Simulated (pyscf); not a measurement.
Four-centre exchange: HO–Si(F)(F)–F + hydrogen fluoride (HF) → HO–Si(F)(F)–F + hydrogen fluoride (HF)

Gas phase, singlet surface, charge 0. Bonds broken: Si2–F3, F7–H8. Bonds formed: Si2–F7, F3–H8. Optimised with ωB97X-D3(BJ)/def2-SVP in PySCF.

Transition state (Å):

```xyz
8

O      1.1796     0.1198     0.1647
Si    -0.4167    -0.2114     0.2553
F     -0.4500     0.2193     2.0359
F     -1.5453     0.8898    -0.0457
F     -0.5658    -1.1641    -1.0353
H      1.5370     0.6143     0.9105
F     -1.1585    -1.6221     1.2552
H     -0.9748    -0.9366     2.0480
```

One imaginary mode, 459i cm⁻¹; descent along it reached the two sides named, in the forms told below.

```tsv
bond	change	reactant side (Å)	saddle	product side
Si2–F3	breaks	1.618	1.832	3.2
F7–H8	breaks	0.927	1.064	1.877
Si2–F7	forms	3.0	1.882	1.626
F3–H8	forms	1.952	1.270	0.933
```

Electronic energies relative to the separated reactants (kJ/mol):

```csv
level,barrier,reaction energy,reverse barrier
ωB97X-D3(BJ)/def2-TZVP,109.9,0.0,109.9
PBE/def2-TZVP,92.1,0.0,92.1
r²SCAN/def2-TZVP,95.0,0.0,95.0
B3LYP-D3(BJ)/def2-TZVP,111.8,0.0,111.8
PBE0-D3(BJ)/def2-TZVP,103.4,0.0,103.4
M06-2X/def2-TZVP,108.8,0.0,108.8
ωB97M-D3(BJ)/def2-TZVP,107.6,0.0,107.6
HF/def2-TZVP,180.4,0.0,180.4
```

With ωB97M-D3(BJ)/def2-TZVP energies and thermal terms (ideal gas, 1 atm, RRHO with modes under 100 cm⁻¹ raised to 100, one conformer, R ln 2 for chiral ones without a mode under 150 cm⁻¹), in kJ/mol:

| T (K) | ΔH‡ | ΔG‡ | ΔH | ΔG |
|---|---|---|---|---|
| 298 | 106.6 | 154.1 | 0.0 | 0.0 |
| 600 | 104.2 | 203.4 | 0.0 | 0.0 |
| 900 | 104.3 | 253.1 | 0.0 | 0.0 |
| 1200 | 105.6 | 302.5 | 0.0 | 0.0 |

On the product side the descent ends in a complex, 25.3 kJ/mol under the separated species and 135.2 kJ/mol under the saddle at ωB97X-D3(BJ)/def2-TZVP. The same reactants have a lower exit, to F–Si(F)(F)–F + H₂O (barrier +64.8 kJ/mol at ωB97M-D3(BJ)/def2-TZVP, against +107.6 kJ/mol here). This is the saddle that the search found; another between the same sides may lie lower.
